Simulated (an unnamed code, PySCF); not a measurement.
Stretching the B1–H2 bond in BH3 (SMILES B) (multiplicity 1 held, fragments rigid). Energies count from the point at 1.189 Å.
Geometry at that point (charge 0, multiplicity 1):
```xyz
4

B      0.000     0.000     0.000
H     -0.127     1.183    -0.001
H     -0.960    -0.702    -0.015
H      1.088    -0.481     0.016
```

Restricted levels (R-, RO-) in cc, def2 and unpolarised 6-31G sets keep to the state of the molecule at rest. Unrestricted levels (U-) break spin symmetry where that is lower. Curves can end on different states.

Correlated levels freeze the cores. Rows in 6-31G* carry no dispersion term and start afresh at each structure (6-31G* with six Cartesian d functions).

Codes used: unnamed code (Gaussian orbitals); PySCF for 6-31G* rows. Values without a source in brackets are computed.

Question: Estimate the energy at R = 3.806 Å that U-CCSD(T)/cc-pVTZ returns for this input.

Answer: 461 kJ/mol

Question: Give the energy at R = 3.806 Å at the level R-B3LYP/cc-pVTZ.

Answer: 594 kJ/mol

Question: What energy at R = 3.806 Å does U-B3LYP/6-31G* give?

Answer: 467 kJ/mol

Doubts at one or more of the structures used: a spin-contaminated determinant (U-B3LYP/6-31G*, U-CCSD(T)/cc-pVTZ); a restricted determinant that unrestricted orbitals would lower (R-B3LYP/cc-pVTZ).

The unnamed code is a program for electronic structure.
